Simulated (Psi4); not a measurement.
**Si2H6 (disilane) at N12-D3(BJ)/STO-6G (DKH3, Cholesky decomposition)**

What is the electrostatic solvation energy at fixed shape (C-PCM, chlorobenzene) of Si2H6 (disilane) at N12-D3(BJ)/STO-6G (DKH3, Cholesky decomposition)? 

Program for the calculation: Psi4 1.11.

3 further runs of the same task are left out: 3 set aside as unsound or not needed.

### 1 The system as given

Si2H6 has 8 atoms, charge 0, and is taken as a singlet. As SMILES, `[SiH3][SiH3]`. The coordinates come from a PBE0-D4/def2-TZVP relaxation.

Bond lengths: Si1–Si2 2.338 Å, Si1–H3 1.488 Å, Si1–H4 1.488 Å, Si1–H5 1.488 Å, Si2–H6 1.488 Å, Si2–H7 1.488 Å, Si2–H8 1.488 Å. Some angles: Si1–Si2–H6 110.3°, Si1–Si2–H7 110.3°, Si1–Si2–H8 110.3°, Si2–Si1–H3 110.3°, Si2–Si1–H4 110.3°, Si2–Si1–H5 110.3°, H6–Si2–H7 108.7°, H6–Si2–H8 108.7°, H7–Si2–H8 108.7°, H3–Si1–H4 108.7°.

### 2 The charge distribution at N12-D3(BJ)/STO-6G (DKH3, Cholesky decomposition)

File h6si2.in:

```
memory 1.6 GB

molecule system {
  0 1
  Si    -0.340500     0.490200    -1.004900
  Si     0.363500    -0.504400     0.991000
  H      0.833900     0.948200    -1.794900
  H     -1.112900    -0.483900    -1.821900
  H     -1.208000     1.664100    -0.717900
  H      1.139000     0.468600     1.806300
  H      1.228100    -1.680500     0.704000
  H     -0.811000    -0.959200     1.782600
  symmetry c1
  no_reorient
  no_com
}

set reference rks
set scf_type cd
set relativistic dkh
set dkh_order 3

e_tot, wfn = energy('n12-d3bj2b/STO-6G', return_wfn=True)
oeprop(wfn, 'DIPOLE', 'NO_OCCUPATIONS', title='N12-D3BJ2B')
```

Launch:

```bash
psi4 -i h6si2.in -o h6si2.out -n 1
```

h6si2.out:

```text
[...]
  Running in c1 symmetry.
[...]
  Nuclear repulsion =   90.773081159957187
[...]
  Multiplicity = 1
[...]
  Nalpha       = 17
  Nbeta        = 17
[...]
    Number of basis functions: 24
[...]
   @RKS iter   1:  -581.23825680676725   -1.44841e+00   9.70611e-03 DIIS/ADIIS
[...]
   @RKS iter   5:  -581.28196294369400   -3.11342e-08   3.31087e-07 DIIS
[...]
    Orbital Energies [Eh]
    ---------------------
    Doubly Occupied:
       1A    -65.563811     2A    -65.563765     3A     -4.920458
       4A     -4.918842     5A     -3.345147     6A     -3.345052
       7A     -3.345051     8A     -3.343465     9A     -3.343465
      10A     -3.343216    11A     -0.457950    12A     -0.398907
      13A     -0.261563    14A     -0.261558    15A     -0.235931
      16A     -0.235920    17A     -0.191989
[...]
  @RKS Final Energy:  -581.28196294369400
   => Energetics <=
    Nuclear Repulsion Energy =             90.7730811599571865
    One-Electron Energy =                -988.2567438194603255
    Two-Electron Energy =                 360.4119376537844346
    DFT Exchange-Correlation Energy =     -44.2024542807929990
    Empirical Dispersion Energy =          -0.0077836571823289
    VV10 Nonlocal Energy =                  0.0000000000000000
    Total Energy =                       -581.2819629436939977
[...]
 Multipole Moments:
 ------------------------------------------------------------------------------------
     Multipole            Electronic (a.u.)      Nuclear  (a.u.)        Total (a.u.)
 ------------------------------------------------------------------------------------
 L = 1.  Multiply by 2.5417464519 to convert [e a0] to [Debye]
 Dipole X            :         -0.7391264            0.7390719           -0.0000545
 Dipole Y            :          0.4564006           -0.4563689            0.0000318
 Dipole Z            :          0.4467714           -0.4467313            0.0000401
 Magnitude           :                                                    0.0000747
[...]
```

Run time: 4.5 s. Hardware: 1 thread of INTEL XEON PLATINUM 8581C at 2.30GHz (Emerald Rapids), shared host; peak memory 0.33 GiB.

### 3 The charge distribution at N12-D3(BJ)/STO-6G (DKH3, Cholesky decomposition, C-PCM chlorobenzene)

File input.dat:

```
memory 1.6 GB

molecule mol {
  0 1
  Si    -0.340500     0.490200    -1.004900
  Si     0.363500    -0.504400     0.991000
  H      0.833900     0.948200    -1.794900
  H     -1.112900    -0.483900    -1.821900
  H     -1.208000     1.664100    -0.717900
  H      1.139000     0.468600     1.806300
  H      1.228100    -1.680500     0.704000
  H     -0.811000    -0.959200     1.782600
  symmetry c1
  no_reorient
  no_com
}

set {
  basis        STO-6G
  reference    rks
  scf_type     cd
  relativistic dkh
  dkh_order    3
  pcm          true
}

pcm = {
  Units = Angstrom
  Medium {
    SolverType = CPCM
    Solvent = Chlorobenzene
  }
  Cavity {
    Type = GePol
    RadiiSet = UFF
    Scaling = False
    Area = 0.5
    Mode = Implicit
  }
}

e, wfn = energy("n12-d3bj2b", return_wfn=True)
oeprop(wfn, "DIPOLE", "NO_OCCUPATIONS")
```

Launch:

```bash
psi4 -n 1 input.dat output.dat
```

output.dat:

```text
[...]
  Running in c1 symmetry.
[...]
  Nuclear repulsion =   90.773081159957187
[...]
  Multiplicity = 1
[...]
  Nalpha       = 17
  Nbeta        = 17
[...]
    Number of basis functions: 24
[...]
   @RKS iter   1:  -581.24304474189216   -1.45319e+00   9.18898e-03 DIIS/ADIIS
[...]
   @RKS iter   5:  -581.28288080787183   -1.03797e-08   1.53924e-07 DIIS
[...]
    Orbital Energies [Eh]
    ---------------------
    Doubly Occupied:
       1A    -65.560337     2A    -65.560290     3A     -4.916487
       4A     -4.914876     5A     -3.341156     6A     -3.341107
       7A     -3.341106     8A     -3.339521     9A     -3.339520
      10A     -3.339225    11A     -0.452484    12A     -0.394470
      13A     -0.256921    14A     -0.256910    15A     -0.231641
      16A     -0.231625    17A     -0.186561
[...]
  @RKS Final Energy:  -581.28288080787183
   => Energetics <=
    Nuclear Repulsion Energy =             90.7730811599571865
    One-Electron Energy =                -988.1815445983526160
    Two-Electron Energy =                 360.3367445160436091
    DFT Exchange-Correlation Energy =     -44.2024218113989136
    Empirical Dispersion Energy =          -0.0077836571823289
    VV10 Nonlocal Energy =                  0.0000000000000000
    PCM Polarization Energy =              -0.0009564169386676
    Total Energy =                       -581.2828808078718339
[...]
 Multipole Moments:
 ------------------------------------------------------------------------------------
     Multipole            Electronic (a.u.)      Nuclear  (a.u.)        Total (a.u.)
 ------------------------------------------------------------------------------------
 L = 1.  Multiply by 2.5417464519 to convert [e a0] to [Debye]
 Dipole X            :         -0.7391370            0.7390719           -0.0000651
 Dipole Y            :          0.4564073           -0.4563689            0.0000385
 Dipole Z            :          0.4467795           -0.4467313            0.0000482
 Magnitude           :                                                    0.0000897
[...]
```

It took 5.1 s on 1 thread of INTEL XEON PLATINUM 8581C at 2.30GHz (Emerald Rapids), shared host; peak memory 0.34 GiB.

### 4 Summary of results

Level: N12-D3(BJ)/STO-6G (DKH3, Cholesky decomposition).

| quantity | value |
| --- | --- |
| gas phase: total energy | -581.28196 Eh |
| gas phase: dipole moment | 0.00 D |
| gas phase: HOMO energy | -5.22 eV |
| gas phase: LUMO energy | 5.03 eV |
| gas phase: HOMO–LUMO gap | 10.26 eV |
| gas phase: dispersion energy | -20.44 kJ/mol |
| C-PCM, chlorobenzene: total energy | -581.28288 Eh |
| C-PCM, chlorobenzene: dipole moment | 0.00 D |
| C-PCM, chlorobenzene: HOMO energy | -5.08 eV |
| C-PCM, chlorobenzene: LUMO energy | 5.19 eV |
| C-PCM, chlorobenzene: HOMO–LUMO gap | 10.26 eV |
| C-PCM, chlorobenzene: dispersion energy | -20.44 kJ/mol |
| C-PCM, chlorobenzene: solvent term in the energy | -2.5 kJ/mol |
| energy change from gas to solvent at fixed shape | -0.025 eV |

What this shows: The solvent model (C-PCM, chlorobenzene) lowers the energy by 0.02 eV (−2.4 kJ/mol) at the same shape. It holds the electrostatic part alone, without cavity or dispersion terms.
